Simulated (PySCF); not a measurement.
Point groups of optimised structures. The calculation used PBE0-D3(BJ)/def2-SVP geometry optimisation, gas phase (PySCF 2.14.0). The symmetry is that of the one conformer found, every atom within 0.08 Å of its image; none is proved a minimum here.

Q: `[OH:1][SiH:2]1[CH2:3][CH2:4]1` with H–O1–Si2–C3 33°: symmetry, top, dipole?

A: Cs; near-prolate asymmetric top; symmetry number 1; 2 operations, which sort the 10 atoms into 7 sets; dipole 1.28 D; heavy atoms equivalent by symmetry: C3/C4.

Q: `[F:1][SiH:2]1[CH2:3][CH2:4][O:5][CH2:6][CH2:7]1` with F1–Si2–C3–C4 -79°, Si2–C3–C4–O5 -54°, C3–C4–O5–C6 73°, C4–O5–C6–C7 -73°: symmetry, top, dipole?

A: Cs; asymmetric top; symmetry number 1; 2 operations, which sort the 16 atoms into 10 sets; dipole 0.74 D, in the ac plane, which is the mirror; A, B, C = 3215, 1917, 1512 MHz; heavy atoms equivalent by symmetry: C3/C7, C4/C6.

Q: What symmetry has `[Br][Ni][Br]` [triplet]?

A: D∞h; linear; symmetry number 2; dipole forbidden by symmetry (computed 0.03 D).

Q: Point group, rotor type and polarity of monosulfur monofluoride (`F[S]`) [radical]?

A: C∞v; linear; symmetry number 1; dipole 1.08 D, along the axis.

Caution for open-shell metal species: one SCF solution and one stationary point were followed, and a lower state or a bent or distorted shape isn't ruled out.

Run times: 4 timed runs behind this (PBE0-D3(BJ)/def2-SVP geometry optimisation; inputs of 2 to 16 atoms) needed 1.3 s to 2.1 min of wall time each, on one thread of Arm Neoverse N1 (where recorded). Some hosts were shared, so the times are rough.
